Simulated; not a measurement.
Spectroscopic constants of H$_{2}$, closed-shell singlet (the spin of the measured ground state).

D_e counts from the fitted minimum to each atom's lowest state at the same level, without counterpoise. The singlet is restricted.

CBS: X⁻³ extrapolation of the correlation energy, Hartree–Fock from the larger set.

Programs: an electronic-structure code. Each number belongs to the level named beside it.

The comparison value is 4.746 eV (measured D0 [from 0 K enthalpies of formation in NIST CCCBDB] plus the zero-point energy at CCSD(T)/CBS(aug-cc-pVQZ, aug-cc-pV5Z); spin–orbit terms not removed).

Question: Order these levels by the size of their error in the bond energy D_e, smallest first: CCSD/aug-cc-pVTZ, B97M-V/def2-TZVPP, r2SCAN/def2-TZVPP, SVWN5/def2-TZVPP, CAM-B3LYP/def2-TZVPP. Give each level's value less the comparison value.

Answer: CAM-B3LYP/def2-TZVPP (-0.013 eV), CCSD/aug-cc-pVTZ (-0.039 eV), B97M-V/def2-TZVPP (-0.067 eV), r2SCAN/def2-TZVPP (-0.081 eV), SVWN5/def2-TZVPP (0.167 eV)
